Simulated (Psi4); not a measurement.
**BHLYP/cc-pVDZ run of Si2H5Cl (SMILES [SiH3][SiH2]Cl)**

What is the vertical singlet–triplet gap of Si2H5Cl at BHLYP/cc-pVDZ? 

The results are computed with Psi4 1.11.

1 further run of the same task is left out (set aside as unsound or not needed).

## 1. The system as given

The species is Si2H5Cl (8 atoms), meant as a singlet with charge 0. As SMILES, `[SiH3][SiH2]Cl`. The shape is that of a PBE0-D4/def2-TZVP optimisation.

Bond lengths: Si1–Si2 2.338 Å, Si2–Cl3 2.065 Å, Si1–H4 1.488 Å, Si1–H5 1.486 Å, Si1–H6 1.486 Å, Si2–H7 1.485 Å, Si2–H8 1.485 Å. Some angles: Si1–Si2–Cl3 108.7°, Si1–Si2–H7 111.9°, Si1–Si2–H8 111.8°, Cl3–Si2–H7 107.7°, Cl3–Si2–H8 107.7°, Si2–Si1–H4 109.6°, Si2–Si1–H5 109.6°, Si2–Si1–H6 109.6°, H7–Si2–H8 108.8°, H4–Si1–H5 109.3°.

## 2. A single-point energy at BHLYP/cc-pVDZ

File input.in:

```
memory 2200 MB

molecule {
  Si    -1.33509151     1.66636050    -0.73756011
  Si     1.08356896    -1.77407489     0.61586174
  Cl     4.59505804    -0.47791174     1.71587132
  H     -3.87960773     0.77497668    -1.53634734
  H     -0.06481761     2.91150104    -2.91017823
  H     -1.61477097     3.50676477     1.36457123
  H     -0.07899055    -3.06664756     2.81833754
  H      1.46869514    -3.64887217    -1.43600288
  units bohr
  symmetry c1
  no_reorient
  no_com
}

set {
  basis cc-pVDZ
  reference rks
  puream true
  e_convergence 1e-09
  d_convergence 1e-08
  scf_type pk
  dft_radial_points 99
  dft_spherical_points 590
}

e, wfn = energy('bhhlyp', return_wfn=True)
oeprop(wfn, 'LOWDIN_CHARGES', 'QUADRUPOLE', 'MULLIKEN_CHARGES', title='BHHLYP')
```

Started as:

```console
$ psi4 -n 1 input.in input.out
```

input.out:

```text
[...]
  Running in c1 symmetry.
[...]
  Nuclear repulsion =  191.508261892085386
[...]
  Multiplicity = 1
[...]
  Nalpha       = 25
  Nbeta        = 25
[...]
    Number of basis functions: 79
[...]
   @RKS iter   1: -1042.19582591677636   -4.03338e-01   2.28760e-03 ADIIS/DIIS
[...]
   @RKS iter  10: -1042.22164445057615   -5.22959e-12   2.76706e-09 DIIS
[...]
    Orbital Energies [Eh]
    ---------------------
    Doubly Occupied:
       1A   -102.795771     2A    -67.197680     3A    -67.162259
       4A     -9.875812     5A     -7.525033     6A     -7.520207
       7A     -7.520206     8A     -5.652838     9A     -5.621693
      10A     -3.917748    11A     -3.914839    12A     -3.914695
      13A     -3.884640    14A     -3.884548    15A     -3.884473
      16A     -0.936911    17A     -0.655151    18A     -0.587192
      19A     -0.452510    20A     -0.449888    21A     -0.417990
      22A     -0.413152    23A     -0.408622    24A     -0.371417
      25A     -0.339216
[...]
  @RKS Final Energy: -1042.22164445057615
   => Energetics <=
    Nuclear Repulsion Energy =            191.5082618920853861
    One-Electron Energy =               -1822.4279995065069215
    Two-Electron Energy =                 625.6561935011834521
    DFT Exchange-Correlation Energy =     -36.9581003373381236
    Empirical Dispersion Energy =           0.0000000000000000
    VV10 Nonlocal Energy =                  0.0000000000000000
    Total Energy =                      -1042.2216444505761501
[...]
 Multipole Moments:
 ------------------------------------------------------------------------------------
     Multipole            Electronic (a.u.)      Nuclear  (a.u.)        Total (a.u.)
 ------------------------------------------------------------------------------------
 L = 1.  Multiply by 2.5417464519 to convert [e a0] to [Debye]
 Dipole X            :        -71.0076506           70.4251793           -0.5824713
 Dipole Y            :          9.0486479           -9.1547783           -0.1061304
 Dipole Z            :        -25.9633743           25.7664156           -0.1969587
 Magnitude           :                                                    0.6239625
 L = 2.  Multiply by 1.3450342976 to convert [e a0^2] to [Debye ang]
 Quadrupole XX       :       -454.6614122          420.1661148          -34.4952974
 Quadrupole XY       :        109.7836876         -109.3664031            0.4172845
[...]
  Mulliken Charges: (a.u.)
   Center  Symbol    Alpha    Beta     Spin     Total
       1    SI     6.89493  6.89493  0.00000  0.21014
       2    SI     6.82084  6.82084  0.00000  0.35832
       3    CL     8.62815  8.62815  0.00000 -0.25630
       4     H     0.53443  0.53443  0.00000 -0.06887
       5     H     0.52937  0.52937  0.00000 -0.05875
       6     H     0.52935  0.52935  0.00000 -0.05870
       7     H     0.53145  0.53145  0.00000 -0.06291
       8     H     0.53147  0.53147  0.00000 -0.06294
   Total alpha = 25.00000, Total beta = 25.00000, Total charge =  0.00000
[...]
```

Run time: 32 s. Hardware: 1 thread of Intel Xeon Platinum 8259CL at 2.50GHz (Skylake/Cascade Lake), shared host; peak memory 1.3 GiB.

## 3. The triplet: energy and forces at UBHLYP/cc-pVDZ

File clh5si2.xyz:

```xyz
8
ClH5Si2
Si    -0.706500     0.881800    -0.390300
Si     0.573400    -0.938800     0.325900
Cl     2.431600    -0.252900     0.908000
H     -2.053000     0.410100    -0.813000
H     -0.034300     1.540700    -1.540000
H     -0.854500     1.855700     0.722100
H     -0.041800    -1.622800     1.491400
H      0.777200    -1.930900    -0.759900
```

File run.py:

```python
import psi4

psi4.set_memory(2200000000)
psi4.set_num_threads(1)
psi4.core.set_output_file('clh5si2.out', False)

with open('clh5si2.xyz') as f:
    atoms = ''.join(f.readlines()[2:])
mol = psi4.geometry('0 3\n' + atoms + 'symmetry c1\nno_reorient\nno_com')

psi4.set_options({
    'basis': 'cc-pVDZ',
    'reference': 'uks',
    'puream': True,
    'e_convergence': 1e-09,
    'd_convergence': 1e-08,
    'scf_type': 'pk',
    'dft_radial_points': 99,
    'dft_spherical_points': 590,
    'maxiter': 100,
})

e, wfn = psi4.gradient("BHHLYP", molecule=mol, return_wfn=True)
print('gradient / Eh bohr^-1')
print(e.np.round(6))
print(f'energy = {wfn.energy():.10f} Eh')
for k, v in sorted(psi4.core.scalar_variables().items()):
    print(f'{k:45s} {v:18.10f}')
```

Started as:

```console
$ python run.py
```

clh5si2.out, shortened:

```text
[...]
  Running in c1 symmetry.
[...]
  Nuclear repulsion =  191.508261788930213
[...]
  Multiplicity = 3
[...]
  Nalpha       = 26
  Nbeta        = 24
[...]
    Number of basis functions: 79
[...]
   @UKS iter   1: -1041.96512658798156   -1.72639e-01   2.10674e-03 DIIS/ADIIS
[...]
   @UKS iter  17: -1041.99500240184852   -4.32010e-12   5.27701e-09 DIIS
[...]
   @S^2 Observed:                2.006298460E+00
[...]
  @UKS Final Energy: -1041.99500240184852
   => Energetics <=
    Nuclear Repulsion Energy =            191.5082617889302128
    One-Electron Energy =               -1821.5578315617294720
    Two-Electron Energy =                 624.9818612766704291
    DFT Exchange-Correlation Energy =     -36.9272939057196368
    Empirical Dispersion Energy =           0.0000000000000000
    VV10 Nonlocal Energy =                  0.0000000000000000
    Total Energy =                      -1041.9950024018485237
[...]
 Multipole Moments:
 ------------------------------------------------------------------------------------
     Multipole            Electronic (a.u.)      Nuclear  (a.u.)        Total (a.u.)
 ------------------------------------------------------------------------------------
 L = 1.  Multiply by 2.5417464519 to convert [e a0] to [Debye]
 Dipole X            :        -70.9420763           70.4251794           -0.5168969
 Dipole Y            :          9.3989754           -9.1547782            0.2441971
 Dipole Z            :        -25.9876016           25.7664157           -0.2211858
 Magnitude           :                                                    0.6129746
[...]
  -Total Gradient:
     Atom            X                  Y                   Z
    ------   -----------------  -----------------  -----------------
       1        0.014658303281    -0.011125112850     0.006940548500
       2        0.027007475808     0.039092360096     0.004519888041
       3       -0.048459679926    -0.012489501740    -0.015935909504
       4        0.009630820295    -0.004410252970     0.004046812138
       5       -0.003128296177     0.005517249999     0.002484165539
       6       -0.000319969492     0.004413740414    -0.005151985348
       7        0.002063248643    -0.011157161948    -0.003249390029
       8       -0.001451075955    -0.009838630235     0.006345791544
[...]
```

Standard output:

```text
gradient / Eh bohr^-1
[[ 0.014658 -0.011125  0.006941]
 [ 0.027007  0.039092  0.00452 ]
 [-0.04846  -0.01249  -0.015936]
 [ 0.009631 -0.00441   0.004047]
 [-0.003128  0.005517  0.002484]
 [-0.00032   0.004414 -0.005152]
 [ 0.002063 -0.011157 -0.003249]
 [-0.001451 -0.009839  0.006346]]
energy = -1041.9950024018 Eh
CURRENT ENERGY                                  -1041.9950024018
CURRENT REFERENCE ENERGY                        -1041.9950024018
DD SOLVATION ENERGY                                 0.0000000000
DFT FUNCTIONAL TOTAL ENERGY                     -1041.9950024018
DFT TOTAL ENERGY                                -1041.9950024018
DFT VV10 ENERGY                                     0.0000000000
DFT XC ENERGY                                     -36.9272939057
GRID ELECTRONS ALPHA                               26.0000003004
GRID ELECTRONS BETA                                24.0000000674
GRID ELECTRONS TOTAL                               50.0000003678
NUCLEAR REPULSION ENERGY                          191.5082617889
ONE-ELECTRON ENERGY                             -1821.5578315617
PCM POLARIZATION ENERGY                             0.0000000000
PE ENERGY                                           0.0000000000
SCF ITERATION ENERGY                            -1041.9950024018
SCF ITERATIONS                                     17.0000000000
SCF TOTAL ENERGY                                -1041.9950024018
TWO-ELECTRON ENERGY                               624.9818612767
XC GRID RADIAL POINTS                              99.0000000000
XC GRID SPHERICAL POINTS                          590.0000000000
XC GRID TOTAL POINTS                           441089.0000000000
```

Run time: 1.7 min. Hardware: 1 thread of Intel Xeon Platinum 8259CL at 2.50GHz (Skylake/Cascade Lake), shared host; peak memory 1.3 GiB.

## 4. Outcome

At BHLYP/cc-pVDZ:

```
                                        quantity           value
                           singlet: total energy  -1042.22164 Eh
                          singlet: dipole moment          1.59 D
                            singlet: HOMO energy        -9.23 eV
                            singlet: LUMO energy         0.66 eV
                          singlet: HOMO–LUMO gap         9.90 eV
                           triplet: total energy  -1041.99500 Eh
                          triplet: dipole moment          1.56 D
     triplet: HOMO energy (highest over α and β)        -3.14 eV
                                   triplet: ⟨S²⟩           2.006
               triplet: largest force on an atom      2.701 eV/Å
vertical energy of the triplet above the singlet        6.167 eV
```

At this shape the triplet lies 6.17 eV (142 kcal/mol) above the singlet.
